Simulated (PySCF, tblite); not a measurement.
## A complex of hydrogen sulfide and bromide

A gas-phase complex of hydrogen sulfide and bromide; charge -1, singlet. The structure comes from a short search (6 tight-binding starts) and was relaxed by PBE0-D3(BJ)/def2-TZVPD; another way of binding may lie lower. Frequencies by PBE0-D3(BJ)/def2-TZVPD show no clear imaginary mode.

Parts: 1 = hydrogen sulfide (S), atoms 1–3; 2 = bromide ([Br-]), atoms 4, charge -1.

```xyz
4

S     0.056    0.531   -0.193
H    -1.032   -0.231   -0.014
H     0.896   -0.441    0.374
Br    2.102   -2.038    1.279
```
Atom numbers follow the order of the file, from 1.

| contact | kind (by geometry) | distance (Å) | angle (°) |
| --- | --- | --- | --- |
| H3···Br4 | hydrogen bond | 2.197 | 176 |

Interaction energies are complex less parts, with the parts frozen as they stand in it; counterpoise-corrected, in kcal/mol (PySCF).

Give the interaction energy at each level run.


| level | interaction | superposition error removed |
| --- | --- | --- |
| wB97M-D3(BJ)/def2-TZVPD | -10.86 | -0.12 |
| PBE0-D3(BJ)/def2-TZVPD | -13.45 | -0.15 |

What holds them together? Decompose the wB97M-D3(BJ)/def2-TZVPD energy: frozen parts, their antisymmetrised product, then relaxation.

electrostatic -17.5, Pauli repulsion +22.1, orbital relaxation -14.7, dispersion correction -0.9 kcal/mol, which sum to the value before the counterpoise correction; the Pauli term holds the exchange-correlation of the frozen density too. Of the attraction, 53 % is electrostatic, 44 % is orbital relaxation, 3 % is dispersion correction.

The parts were also relaxed and run alone, at the levels used for the complex: vibrations by PBE0-D3(BJ)/def2-TZVPD; shieldings by PBE0/aug-pcSseg-2; core levels by delta-SCF with SCAN, aug-pcX-2 on the ionised atom and aug-pcseg-1 elsewhere, spin-free X2C (2p3/2 is the spin-free 2p value less a third of a first-order spin-orbit splitting).

What does binding change?


```csv
property,alone,in the complex,change
S1–H3 bond (Å),1.342,1.405,+0.063
"stretch carried by H3 (cm⁻¹, harmonic)","2724, 2738",2020,-711 from the mean
its infrared intensity (km/mol),"0, 0",2628,
shielding of H3 (ppm),30.57,19.72,-10.85
shielding of Br4 (ppm),3127.3,2787.7,-339.6
shielding of S1 (ppm),717.2,682.4,-34.8
S1 2p3/2 core level (eV),170.39,164.86,-5.53
```

Density functionals tend to overstate the lengthening and the red shift of so strongly bound an X–H bond.

Shieldings and excitations lack spin-orbit coupling, which matters at and next to atoms heavier than Zn.

The 5 runs behind this took 93 s in all, one thread each of Intel Xeon 6975P-C on a shared host, launched as `OMP_NUM_THREADS=1 python cluster_run.py task.json out`.
